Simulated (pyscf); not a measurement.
H₂As–GaH–AsH₂ (SMILES [AsH2][GaH][AsH2]) + SiH₄ (SMILES [SiH4]) → H₃Si–AsH–GaH–AsH₂ (SMILES [SiH3][AsH][GaH][AsH2]) + H₂ (SMILES [H][H]), an exchange assisted by a bridging atom (singlet surface; As–H, H–Si broken, As–Si, H–H formed). Single points on ωB97X-D3(BJ)/def2-SVP structures (PySCF, gas phase). Energies in kJ/mol from the separated reactants.

Small-basis levels: PySCF, no dispersion term, spherical d functions. AM1 to PM7: differences of heats of formation from MOPAC, which are fitted to 298 K values and so differ in kind from electronic energies by zero-point and thermal terms. GFN2-xTB: tblite. Cost: rough CPU time at the saddle relative to B3LYP/6-31G*+LANL2DZ, from one job on a shared machine.

```
level                    barrier  reaction energy        cost
-----------------------  -------  ---------------  ----------
HF/STO-3G                  549.3            +22.0         0.2
HF/6-31G*+LANL2DZ          417.4            +38.2         0.1
MP2/6-31G*+LANL2DZ         324.2             -8.3         0.2
SVWN5/6-31G*+LANL2DZ       173.0            -22.2           1
BP86/6-31G*+LANL2DZ        244.6             -4.4           2
B3LYP/STO-3G               402.3            +14.7           2
B3LYP/LANL2DZ              324.9            +32.7         0.7
B3LYP/6-31G*+LANL2DZ       295.3            +11.7           1
B3LYP/6-311+G**+LANL2DZ    292.3            +21.0           2
GFN2-xTB                   241.4            +52.0           –
PM6                        165.9           -180.8           –
PM7                        179.1           -256.4           –
ωB97M-D3(BJ)/def2-TZVP     252.9            -13.0           –
```

Against the last row the barrier runs from -87.0 (PM6) to +296.3 kJ/mol (HF/STO-3G). ωB97M-D3(BJ)/def2-TZVP has limits of its own. On the reactant side the descent ends in a complex (not fully relaxed), 26.0 kJ/mol under the separated species and 253.9 kJ/mol under the saddle at ωB97X-D3(BJ)/def2-TZVP. At the saddle there is also a short Ga–Si contact, so another atom assists the step. At ωB97X-D3(BJ)/def2-TZVP the barrier from the zero used here is 227.9 kJ/mol. The separately relaxed H₃Si–AsH–GaH–AsH₂ is folded, with a short Ga–Si contact that is no dative bond, as four-bonded Si has no lone pair. This is the saddle that the search found; another between the same sides may lie lower. In the def2 sets elements up to Kr have no core potential.
